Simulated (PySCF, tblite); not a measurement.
# C5H11F: bond homolysis, part 4 of 4

tblite 0.8.0 and PySCF 2.14.0. Atoms count from 0. The steps go on from the part before.

### 26 Single point (C5H10F radical, CC[C@@H](C)[CH]F): M06-2X/def2-TZVP

Geometry: GFN2-xTB.

What the job is given:

```
{"job": {"kind": "sp", "xc": "M06-2X", "basis": "def2-TZVP", "grid": 3}, "charge": 0, "multiplicity": 2}
C      2.026920    -0.086642     0.392625
C      0.732819    -0.660295    -0.167944
C     -0.532138     0.057342     0.377382
C     -0.643663     1.485061    -0.153711
C     -1.745441    -0.703432     0.022552
F     -1.980545    -1.853362     0.690608
H      2.175364     0.942183     0.075452
H      2.018987    -0.117896     1.479993
H      2.872368    -0.673842     0.040924
H      0.735333    -0.589803    -1.257348
H      0.667565    -1.716173     0.102450
H     -0.445883     0.074309     1.470664
H     -1.543274     1.961132     0.227894
H      0.212940     2.076807     0.154083
H     -0.690883     1.480747    -1.240121
H     -2.221104    -0.677303    -0.942679
```

What it wrote:

```text
coarse grid: 55920 points
cycle   1  E = -296.2581608649  dE =  7.085e-01  |g| = 3.404e-01  |ddm| = 2.065e+00
cycle   2  E = -296.2668940551  dE = -8.733e-03  |g| = 3.582e-01  |ddm| = 5.120e-01
cycle   3  E = -296.3087654429  dE = -4.187e-02  |g| = 4.566e-02  |ddm| = 2.224e-01
cycle   4  E = -296.3096064263  dE = -8.410e-04  |g| = 2.115e-02  |ddm| = 6.307e-02
cycle   5  E = -296.3098568275  dE = -2.504e-04  |g| = 6.799e-03  |ddm| = 3.224e-02
cycle   6  E = -296.3098969315  dE = -4.010e-05  |g| = 2.170e-03  |ddm| = 1.258e-02
cycle   7  E = -296.3099030048  dE = -6.073e-06  |g| = 8.379e-04  |ddm| = 6.869e-03
final grid: 182936 points
cycle   8  E = -296.3110421245  dE = -8.419e-06  |g| = 1.638e-03  |ddm| = 1.135e-02
cycle   9  E = -296.3110422770  dE = -1.525e-07  |g| = 1.668e-03  |ddm| = 2.305e-03
cycle  10  E = -296.3110433084  dE = -1.031e-06  |g| = 1.683e-04  |ddm| = 1.062e-03
cycle  11  E = -296.3110433307  dE = -2.224e-08  |g| = 1.201e-04  |ddm| = 3.121e-04
cycle  12  E = -296.3110433390  dE = -8.342e-09  |g| = 2.954e-05  |ddm| = 1.316e-04
converged SCF energy = -296.3110433390
```

Run time: 50 s. Hardware: 1 thread of Arm Neoverse V2, shared host; peak memory 0.95 GiB.

### 27 Geometry optimisation with GFN2-xTB

This step treats C5H10F radical, labelled `C[CH][C@@H](C)CF` (the label fixes atoms and charge, not where charge and spin sit).

What the job is given:

```
{"job": {"kind": "relax", "xc": "GFN2-xTB", "basis": "xTB"}, "charge": 0, "multiplicity": 2}
C      2.042300    -0.079200     0.456200
C      0.769800    -0.664700    -0.201700
C     -0.498100     0.011900     0.260700
C     -0.617800     1.465300    -0.283300
C     -1.723800    -0.782800    -0.224800
F     -1.776300    -2.017000     0.355500
H      2.194800     0.950100     0.106700
H      1.941600    -0.051100     1.550000
H      2.909900    -0.671700     0.202500
H      0.703500    -1.729800     0.105200
H     -0.560500     0.027700     1.345600
H     -1.574800     1.888900     0.021700
H      0.168900     2.065800     0.167100
H     -0.531000     1.465700    -1.356900
H     -1.676000    -0.940000    -1.315000
H     -2.668700    -0.277400     0.034700
```

What it wrote:

```text
step      E/eV     max force
  0    -556.34268    3.185
  1    -556.52018    1.800
  2    -556.59513    0.741
  3    -556.62434    0.472
  4    -556.64295    0.435
  5    -556.65923    0.521
  6    -556.68108    0.448
  7    -556.69746    0.383
  8    -556.71008    0.319
  9    -556.71954    0.266
 10    -556.72741    0.242
 11    -556.73368    0.163
 12    -556.73799    0.179
 13    -556.74116    0.184
 14    -556.74402    0.192
 15    -556.74635    0.135
 16    -556.74831    0.115
 17    -556.75035    0.131
 18    -556.75229    0.124
 19    -556.75365    0.128
 20    -556.75448    0.076
 21    -556.75493    0.043
 22    -556.75528    0.038
 23    -556.75547    0.034
 24    -556.75565    0.030
 25    -556.75579    0.034
 26    -556.75597    0.032
 27    -556.75617    0.040
 28    -556.75639    0.040
 29    -556.75660    0.038
 30    -556.75684    0.038
 31    -556.75719    0.047
 32    -556.75770    0.066
 33    -556.75831    0.068
 34    -556.75890    0.050
 35    -556.75941    0.049
 36    -556.75986    0.049
 37    -556.76027    0.054
 38    -556.76061    0.053
 39    -556.76088    0.046
 40    -556.76116    0.043
 41    -556.76152    0.061
 42    -556.76197    0.061
 43    -556.76239    0.052
 44    -556.76264    0.078
 45    -556.76297    0.045
 46    -556.76321    0.035
 47    -556.76364    0.033
 48    -556.76377    0.032
 49    -556.76416    0.045
 50    -556.76451    0.049
 51    -556.76504    0.044
 52    -556.76552    0.057
 53    -556.76554    0.160
 54    -556.76636    0.069
 55    -556.76690    0.065
 56    -556.76959    0.165
 57    -556.77051    0.075
 58    -556.77190    0.074
 59    -556.77260    0.292
 60    -556.77429    0.121
 61    -556.77512    0.064
 62    -556.77621    0.096
 63    -556.77691    0.055
 64    -556.77780    0.053
 65    -556.77826    0.073
 66    -556.77953    0.086
 67    -556.78061    0.090
 68    -556.78165    0.084
 69    -556.78248    0.076
 70    -556.78344    0.086
 71    -556.78469    0.082
 72    -556.78644    0.082
 73    -556.78833    0.083
 74    -556.78970    0.072
 75    -556.79055    0.061
 76    -556.79107    0.063
 77    -556.79142    0.052
 78    -556.79179    0.066
 79    -556.79205    0.055
 80    -556.79238    0.048
 81    -556.79281    0.057
 82    -556.79336    0.059
 83    -556.79395    0.052
 84    -556.79452    0.067
 85    -556.79508    0.078
 86    -556.79596    0.081
 87    -556.79740    0.078
 88    -556.79900    0.088
 89    -556.80001    0.099
 90    -556.80070    0.046
 91    -556.80112    0.057
 92    -556.80148    0.066
 93    -556.80181    0.055
 94    -556.80212    0.048
 95    -556.80225    0.045
 96    -556.80243    0.042
 97    -556.80273    0.035
 98    -556.80298    0.067
 99    -556.80355    0.049
100    -556.80367    0.074
101    -556.80405    0.035
102    -556.80443    0.038
103    -556.80493    0.046
104    -556.80536    0.071
105    -556.80596    0.042
106    -556.80546    0.195
107    -556.80659    0.042
108    -556.80690    0.041
109    -556.80706    0.249
110    -556.80820    0.051
111    -556.80879    0.054
112    -556.80331    0.460
113    -556.80990    0.034
114    -556.81055    0.030
115    -556.80543    0.445
116    -556.81142    0.034
117    -556.81205    0.039
118    -556.80581    0.457
119    -556.81283    0.040
120    -556.81342    0.041
121    -556.80673    0.494
122    -556.81428    0.045
123    -556.81489    0.052
124    -556.80853    0.471
125    -556.81589    0.057
126    -556.81654    0.065
127    -556.81004    0.513
128    -556.81761    0.063
129    -556.81827    0.068
130    -556.81595    0.368
131    -556.81950    0.066
132    -556.82010    0.072
133    -556.81919    0.301
134    -556.82128    0.067
135    -556.82178    0.072
136    -556.82220    0.197
137    -556.82318    0.055
138    -556.82360    0.041
139    -556.82408    0.077
140    -556.82437    0.024
141    -556.82444    0.022
142    -556.82448    0.023
143    -556.82454    0.013
144    -556.82458    0.019
145    -556.82462    0.013
146    -556.82463    0.012
147    -556.82465    0.013
148    -556.82468    0.015
149    -556.82470    0.013
150    -556.82471    0.009
```

Along the way: (not every step is listed)

| step | energy from step 0 (eV) | largest force (eV/Å) |
| --- | --- | --- |
| 0 | 0.0000 | 3.1848 |
| 1 | -0.1775 | 1.7996 |
| 2 | -0.2525 | 0.7411 |
| 3 | -0.2817 | 0.4717 |
| 4 | -0.3003 | 0.4352 |
| 5 | -0.3166 | 0.5213 |
| 6 | -0.3384 | 0.4479 |
| 7 | -0.3548 | 0.3831 |
| 8 | -0.3674 | 0.3188 |
| 21 | -0.4122 | 0.0429 |
| 34 | -0.4162 | 0.0502 |
| 47 | -0.4210 | 0.0331 |
| 60 | -0.4316 | 0.1214 |
| 73 | -0.4457 | 0.0833 |
| 86 | -0.4533 | 0.0811 |
| 99 | -0.4609 | 0.0486 |
| 112 | -0.4606 | 0.4603 |
| 125 | -0.4732 | 0.0569 |
| 138 | -0.4809 | 0.0409 |
| 145 | -0.4819 | 0.0127 |
| 146 | -0.4819 | 0.0121 |
| 147 | -0.4820 | 0.0130 |
| 148 | -0.4820 | 0.0153 |
| 149 | -0.4820 | 0.0135 |
| 150 | -0.4820 | 0.0092 |

Close pairs (by a distance rule), those that changed most:

| bond | before (Å) | after (Å) | change (Å) |
| --- | --- | --- | --- |
| C0–C1 | 1.548 | 1.476 | -0.072 |
| C1–H9 | 1.110 | 1.076 | -0.034 |
| C1–C2 | 1.510 | 1.483 | -0.026 |
| C2–C3 | 1.556 | 1.532 | -0.024 |
| C0–H8 | 1.081 | 1.098 | +0.017 |
| C0–H6 | 1.098 | 1.087 | -0.010 |
| C3–H13 | 1.077 | 1.087 | +0.010 |
| C2–H10 | 1.087 | 1.095 | +0.009 |

The final coordinates are the input of the step that follows.

### 28 Harmonic vibrations with GFN2-xTB

What the job is given:

```
{"job": {"kind": "ir", "xc": "GFN2-xTB", "basis": "xTB"}, "charge": 0, "multiplicity": 2}
C      1.954248    -0.548402     0.684616
C      0.926273    -0.009749    -0.226697
C     -0.440829     0.309233     0.252708
C     -1.002062     1.560797    -0.430137
C     -1.405198    -0.864046    -0.020799
F     -1.031149    -1.972751     0.697326
H      2.924828    -0.601669     0.197556
H      2.039549     0.064967     1.584819
H      1.687301    -1.557508     1.024171
H      1.097541    -0.022461    -1.289342
H     -0.418782     0.461360     1.337366
H     -2.001342     1.785598    -0.064783
H     -0.358103     2.412460    -0.228826
H     -1.051177     1.413284    -1.506368
H     -1.390208    -1.149526    -1.077367
H     -2.426830    -0.619920     0.290039
```

What it wrote:

```text
mode    cm-1     km/mol
  1      53.4      2.93
  2      83.2      0.66
  3      98.8      5.92
  4     199.0      0.20
  5     217.8      2.87
  6     303.7      1.07
  7     310.8      3.88
  8     381.6      1.53
  9     489.9      6.56
 10     499.9     24.42
 11     852.5      1.81
 12     911.9      5.20
 13     936.4      0.78
 14     988.5      3.56
 15    1006.3      5.05
 16    1045.2     84.16
 17    1078.7      0.26
 18    1106.1      1.37
 19    1154.9     10.12
 20    1179.4      3.84
 21    1218.2      1.15
 22    1262.1      9.35
 23    1267.7     10.99
 24    1317.8      7.95
 25    1371.7      6.42
 26    1395.0      8.20
 27    1406.3      3.26
 28    1443.2      0.09
 29    1461.4      4.20
 30    1475.7      5.17
 31    1494.8      3.21
 32    1499.3      3.30
 33    2883.8     14.40
 34    2928.7     36.18
 35    2936.5     14.05
 36    2951.2     45.41
 37    2961.9     39.31
 38    3032.4     35.98
 39    3036.4     38.08
 40    3038.6     34.03
 41    3050.5     20.48
 42    3109.6     52.15
ZPE 355.537  H(298)-E 379.877  G(298)-E 269.622 kJ/mol  S 369.80 J/(mol K)
```

Which atoms move in the most intense modes:

| cm⁻¹ | km/mol | atoms |
| --- | --- | --- |
| 1045 | 84.2 | C4 52 %, F5 35 % |
| 2929 | 36.2 | H15 83 % |
| 2951 | 45.4 | H14 76 %, H10 15 % |
| 2962 | 39.3 | H7 88 % |
| 3032 | 36.0 | H11 86 % |
| 3036 | 38.1 | H6 92 % |
| 3039 | 34.0 | H13 84 % |
| 3110 | 52.1 | H9 92 % |

### 29 Single point (C₅H₁₀F radical, C[CH][C@@H](C)CF): M06-2X/def2-TZVP

Geometry: GFN2-xTB.

The job, as its differences from that of step 28:

```diff
@@ -1,2 +1,2 @@
-{"job": {"kind": "ir", "xc": "GFN2-xTB", "basis": "xTB"}, "charge": 0, "multiplicity": 2}
+{"job": {"kind": "sp", "xc": "M06-2X", "basis": "def2-TZVP", "grid": 3}, "charge": 0, "multiplicity": 2}
 C      1.954248    -0.548402     0.684616
```

What it wrote:

```text
coarse grid: 55920 points
cycle   1  E = -296.2554220244  dE =  7.035e-01  |g| = 3.533e-01  |ddm| = 1.980e+00
cycle   2  E = -296.2652249415  dE = -9.803e-03  |g| = 3.796e-01  |ddm| = 5.412e-01
cycle   3  E = -296.3097074981  dE = -4.448e-02  |g| = 3.978e-02  |ddm| = 2.739e-01
cycle   4  E = -296.3104834117  dE = -7.759e-04  |g| = 2.050e-02  |ddm| = 6.278e-02
cycle   5  E = -296.3107278192  dE = -2.444e-04  |g| = 5.831e-03  |ddm| = 2.241e-02
cycle   6  E = -296.3107616738  dE = -3.385e-05  |g| = 1.761e-03  |ddm| = 1.239e-02
cycle   7  E = -296.3107651394  dE = -3.466e-06  |g| = 8.504e-04  |ddm| = 3.546e-03
final grid: 182936 points
cycle   8  E = -296.3120433507  dE = -8.454e-06  |g| = 1.173e-03  |ddm| = 1.168e-02
cycle   9  E = -296.3120435714  dE = -2.206e-07  |g| = 1.043e-03  |ddm| = 1.661e-03
cycle  10  E = -296.3120440106  dE = -4.392e-07  |g| = 1.149e-04  |ddm| = 6.981e-04
cycle  11  E = -296.3120440209  dE = -1.035e-08  |g| = 6.924e-05  |ddm| = 2.940e-04
cycle  12  E = -296.3120440230  dE = -2.086e-09  |g| = 1.988e-05  |ddm| = 8.525e-05
converged SCF energy = -296.3120440230
```

Run time: 50 s. Hardware: 1 thread of Arm Neoverse V2, shared host; peak memory 0.96 GiB.

### 30 Bond homolysis: M06-2X/def2-TZVP

This step combines the energies above: geometries from GFN2-xTB, zero-point and thermal terms from GFN2-xTB.

What the job is given:

```
{"job": {"kind": "bd", "cap": 8, "level": {"xc": "M06-2X", "basis": "def2-TZVP", "grid": 3}}, "charge": 0, "multiplicity": 1}
C      2.026105    -0.073033     0.461487
C      0.780566    -0.673331    -0.178640
C     -0.515561     0.019477     0.257533
C     -0.615307     1.450640    -0.262712
C     -1.720560    -0.778992    -0.236099
F     -1.765314    -2.015257     0.364244
H      2.194401     0.944271     0.117748
H      1.930164    -0.060094     1.544954
H      2.900934    -0.664892     0.203681
H      0.866746    -0.619717    -1.266922
H      0.712903    -1.727163     0.099851
H     -0.553562     0.031709     1.352433
H     -1.566358     1.895588     0.021874
H      0.180110     2.063438     0.150512
H     -0.538374     1.467577    -1.347978
H     -1.668558    -0.956883    -1.315464
H     -2.662330    -0.279277     0.013679
```

Output (the driver's rows laid out field by field):

```text
homolysis bond by bond, M06-2X/def2-TZVP // GFN2-xTB

row 1
  atoms                   0 6
  elements                C H
  length                  1.0869
  fragments               formula C5H10F, charge 0, multiplicity 2, smiles [CH2]C[C@@H](C)CF, kept yes, pieces 1, point_group C1, largest_spin C 1.029; formula H, charge 0, multiplicity 2, smiles [H], kept yes, pieces 1
  electronic              448.99
  zero_kelvin             407.48
  enthalpy                414.66
  free_energy             376.9

row 2
  atoms                   3 12
  elements                C H
  length                  1.0879
  fragments               formula C5H10F, charge 0, multiplicity 2, smiles [CH2][C@H](CC)CF, kept yes, pieces 1, point_group C1, largest_spin C 1.028; formula H, charge 0, multiplicity 2, smiles [H], kept yes, pieces 1
  electronic              452.48
  zero_kelvin             412.08
  enthalpy                419.41
  free_energy             381.35

row 3
  atoms                   2 11
  elements                C H
  length                  1.0956
  fragments               formula C5H10F, charge 0, multiplicity 2, smiles CC[C](C)CF, kept yes, pieces 1, point_group C1, largest_spin C 0.889; formula H, charge 0, multiplicity 2, smiles [H], kept yes, pieces 1
  electronic              429.65
  zero_kelvin             390.68
  enthalpy                398.4
  free_energy             358.86

row 4
  atoms                   2 3
  elements                C C
  length                  1.5261
  fragments               formula C4H8F, charge 0, multiplicity 2, smiles CC[CH]CF, kept yes, pieces 1, point_group C1, largest_spin C 0.951; formula CH3, charge 0, multiplicity 2, smiles [CH3], kept yes, pieces 1, point_group D3h, largest_spin C 1.105
  electronic              396.98
  zero_kelvin             359.81
  enthalpy                368.37
  free_energy             312.39

row 5
  atoms                   4 5
  elements                C F
  length                  1.3751
  fragments               formula C5H11, charge 0, multiplicity 2, smiles [CH2][C@H](C)CC, kept yes, pieces 1, point_group C1, largest_spin C 1.034; formula F, charge 0, multiplicity 2, smiles [F], kept yes, pieces 1
  electronic              493.96
  zero_kelvin             473.94
  enthalpy                479.74
  free_energy             433.54

row 6
  atoms                   0 1
  elements                C C
  length                  1.5236
  fragments               formula CH3, charge 0, multiplicity 2, smiles [CH3], kept yes, pieces 1, point_group D3h, largest_spin C 1.105; formula C4H8F, charge 0, multiplicity 2, smiles [CH2][C@@H](C)CF, kept yes, pieces 1, point_group C1, largest_spin C 1.033
  electronic              404.53
  zero_kelvin             366.58
  enthalpy                374.93
  free_energy             321.42

row 7
  atoms                   4 15
  elements                C H
  length                  1.0952
  fragments               formula C5H10F, charge 0, multiplicity 2, smiles CC[C@@H](C)[CH]F, kept yes, pieces 1, point_group C1, largest_spin C 0.935; formula H, charge 0, multiplicity 2, smiles [H], kept yes, pieces 1
  electronic              441.9
  zero_kelvin             404.78
  enthalpy                411.93
  free_energy             374.37

row 8
  atoms                   1 9
  elements                C H
  length                  1.093
  fragments               formula C5H10F, charge 0, multiplicity 2, smiles C[CH][C@@H](C)CF, kept yes, pieces 1, point_group C1, largest_spin C 0.971; formula H, charge 0, multiplicity 2, smiles [H], kept yes, pieces 1
  electronic              439.28
  zero_kelvin             398.68
  enthalpy                406.36
  free_energy             367.44
```

Wall time 6.4 min (1 thread of Arm Neoverse V2, shared host); peak memory 0.96 GiB.

Some single points behind these values are not shown above.

Dissociation energies (kJ/mol, gas phase, 298 K for the thermal columns):

| bond | fragments | electronic | enthalpy | free energy |
| --- | --- | --- | --- | --- |
| C0–H6 | [CH2]C[C@@H](C)CF + [H] | 449.0 | 414.7 | 376.9 |
| C3–H12 | [CH2][C@H](CC)CF + [H] | 452.5 | 419.4 | 381.4 |
| C2–H11 | CC[C](C)CF + [H] | 429.6 | 398.4 | 358.9 |
| C2–C3 | CC[CH]CF + [CH3] | 397.0 | 368.4 | 312.4 |
| C4–F5 | [CH2][C@H](C)CC + [F] | 494.0 | 479.7 | 433.5 |
| C0–C1 | [CH3] + [CH2][C@@H](C)CF | 404.5 | 374.9 | 321.4 |
| C4–H15 | CC[C@@H](C)[CH]F + [H] | 441.9 | 411.9 | 374.4 |
| C1–H9 | C[CH][C@@H](C)CF + [H] | 439.3 | 406.4 | 367.4 |

### 31 Summary of results

What follows sums up all 4 parts.

| quantity | value |
| --- | --- |
| strongest single infrared mode (GFN2-xTB) | 3035 cm⁻¹, 69 km/mol |
| zero-point energy (GFN2-xTB) | 94.7 kcal/mol |
| bond enthalpy (ΔH), C0–H6 (M06-2X/def2-TZVP) | 414.7 kJ/mol |
| bond enthalpy (ΔH), C3–H12 (M06-2X/def2-TZVP) | 419.4 kJ/mol |
| bond enthalpy (ΔH), C2–H11 (M06-2X/def2-TZVP) | 398.4 kJ/mol |
| bond enthalpy (ΔH), C2–C3 (M06-2X/def2-TZVP) | 368.4 kJ/mol |
| bond enthalpy (ΔH), C4–F5 (M06-2X/def2-TZVP) | 479.7 kJ/mol |
| bond enthalpy (ΔH), C0–C1 (M06-2X/def2-TZVP) | 374.9 kJ/mol |

In words: All 45 modes are real, so the xTB geometry is a minimum. GFN2-xTB is a fitted tight-binding method: band positions and strengths are rough. Its intensities can rank the bands wrongly. At M06-2X/def2-TZVP the bond enthalpy (ΔH) runs from 368.4 kJ/mol (C2–C3) to 479.7 kJ/mol (C4–F5).
